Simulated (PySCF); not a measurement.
# doublet CH3F+: levels of theory compared

We compute a comparison of 6 runs (UB3LYP/STO-3G, UPBE0/STO-3G, UMP2/STO-3G, UCCSDT/STO-3G, UCISD/STO-3G, ROCCSD(T)/STO-3G) of doublet CH3F+. The job is set up through a Python script.

Program for the calculation: PySCF 2.14.0.

8 further runs of the same task are left out: 8 set aside as unsound or not needed.

### 1 The structure to begin with

CH3F+ has 5 atoms, charge +1, and is taken as a doublet. As SMILES of the parent species, `CF`. The shape is that of a PBE0-D4/def2-TZVP optimisation. That shape belongs to the parent species and isn't relaxed for this state.

Bond lengths: C1–F2 1.376 Å, C1–H3 1.092 Å, C1–H4 1.092 Å, C1–H5 1.092 Å. Angles: F2–C1–H3 109.1°, F2–C1–H4 109.1°, F2–C1–H5 109.1°, H3–C1–H4 109.9°, H3–C1–H5 109.9°, H4–C1–H5 109.9°.

### 2 The energy at UB3LYP/STO-3G (run 1)

calc.py reads:

```python
from pyscf import gto, dft

molecule = gto.Mole()
molecule.atom = '''
C     -0.095809     0.062172     0.014740
F      2.067549    -1.342650    -0.318608
H     -1.736091    -1.184669    -0.109604
H     -0.198043     1.504222    -1.458869
H     -0.037417     0.960926     1.872152
'''
molecule.verbose = 3
molecule.charge = 1
molecule.spin = 1
molecule.max_memory = 1860
molecule.basis = 'sto-3g'
molecule.unit = 'bohr'
molecule.build()

ks = dft.UKS(molecule, xc='b3lyp')
ks.grids.level = 5
ks.conv_tol = 1e-10
ks.kernel()
if not ks.converged:
    ks = ks.newton().run(ks.mo_coeff, ks.mo_occ)

etot = ks.e_tot
print('E = %.10f Eh' % etot)
```

Launch:

```console
$ OMP_NUM_THREADS=1 python calc.py
```

The program printed:

```text
converged SCF energy = -137.423005053319  <S^2> = 0.75152079  2S+1 = 2.0015202
E = -137.4230050533 Eh
```

Run time: 7.2 s. Hardware: 1 thread of Intel Xeon Platinum 8488C (Sapphire Rapids), shared host; peak memory 0.18 GiB.

### 3 The energy at UPBE0/STO-3G (run 2)

job.py reads:

```python
from pyscf import gto, dft

mol = gto.Mole()
mol.atom = '''
C     -0.095809     0.062172     0.014740
F      2.067549    -1.342650    -0.318608
H     -1.736091    -1.184669    -0.109604
H     -0.198043     1.504222    -1.458869
H     -0.037417     0.960926     1.872152
'''
mol.verbose = 3
mol.max_memory = 1860
mol.charge = 1
mol.basis = 'sto-3g'
mol.spin = 1
mol.unit = 'bohr'
mol.build()

calc0 = dft.UKS(mol, xc='pbe0')
calc0.grids.level = 5
calc0.conv_tol = 1e-10
calc0.kernel()
if not calc0.converged:
    calc0 = calc0.newton().run(calc0.mo_coeff, calc0.mo_occ)

energy = calc0.e_tot
print('E = %.10f Eh' % energy)
```

Launch:

```console
$ OMP_NUM_THREADS=1 python job.py
```

The program printed:

```text
converged SCF energy = -137.304611029039  <S^2> = 0.7516296  2S+1 = 2.0016289
E = -137.3046110290 Eh
```

Run time: 6 s. Hardware: 1 thread of Intel Xeon Platinum 8488C (Sapphire Rapids), shared host; peak memory 0.18 GiB.

Runs 3 to 5 aren't shown in full; the table further down has their settings and results.

### 4 A single-point energy at ROCCSD(T)/STO-3G (run 6)

geometry.xyz reads:

```xyz
5
CH3F
C     -0.050700     0.032900     0.007800
F      1.094100    -0.710500    -0.168600
H     -0.918700    -0.626900    -0.058000
H     -0.104800     0.796000    -0.772000
H     -0.019800     0.508500     0.990700
```

input.py reads:

```python
from pyscf import gto, scf, cc

molecule = gto.Mole()
molecule.atom = 'geometry.xyz'
molecule.charge = 1
molecule.verbose = 3
molecule.max_memory = 1860
molecule.basis = 'sto-3g'
molecule.spin = 1
molecule.build()

mf = scf.ROHF(molecule)
mf.conv_tol = 1e-10
mf.kernel()
if not mf.converged:
    mf = mf.newton().run(mf.mo_coeff, mf.mo_occ)

mycc = cc.CCSD(mf, frozen=2)
mycc.kernel()
e_t = mycc.ccsd_t()
e_tot = mycc.e_tot + e_t
print('Final energy', e_tot)
```

Launch:

```console
$ OMP_NUM_THREADS=1 python input.py
```

The program printed:

```text
converged SCF energy = -136.82975681434

WARN: RCCSD method does not support ROHF method. ROHF object is converted to UHF object and UCCSD method is called.

E(UCCSD) = -136.9176731198117  E_corr = -0.08791630547179491
UCCSD(T) correction = -0.000826726959720157
Final energy -136.91849984677145
```

It took 0.76 s on 1 thread of Intel Xeon Platinum 8488C (Sapphire Rapids), shared host; peak memory 0.12 GiB.

### 5 All runs side by side

| run | level | integration grid | frozen core orbitals | energy (Eh) | HOMO energy (eV) | LUMO energy (eV) | ⟨S²⟩ | wall time |
| --- | --- | --- | --- | --- | --- | --- | --- | --- |
| 1 | UB3LYP/STO-3G | 5 | – | -137.423005 | -18.13 | -15.08 | 0.752 | 7.2 s |
| 2 | UPBE0/STO-3G | 5 | – | -137.304611 | -18.47 | -14.71 | 0.752 | 6 s |
| 3 | UMP2/STO-3G | – | 2 | -136.890787 | -23.14 | -6.76 | 0.754 | 0.66 s |
| 4 | UCCSDT/STO-3G | – | 2 | -136.918905 | -23.14 | -6.76 | 0.754 | 1.2 s |
| 5 | UCISD/STO-3G | – | 2 | -136.914457 | -23.14 | -6.76 | 0.754 | 0.64 s |
| 6 | ROCCSD(T)/STO-3G | – | 2 | -136.918500 | – | – | 0.750 | 0.76 s |

### 6 Results

| quantity | value |
| --- | --- |
| run 6: total energy | -136.91850 Eh |
| run 6: correlation energy (2 core orbitals frozen) | -88.7 mEh |
| run 6: (T) correction | -0.83 mEh |
| run 6: ⟨S²⟩ of the reference determinant | 0.750 |
| run 6: T1 diagnostic | 0.026 |

What this shows: Totals of different functionals can't be ranked against each other. In runs 1, 2, 3, 4, 5, 6 the basis is minimal, so the values are rough. All runs together took 16 s, the longest 7.2 s.
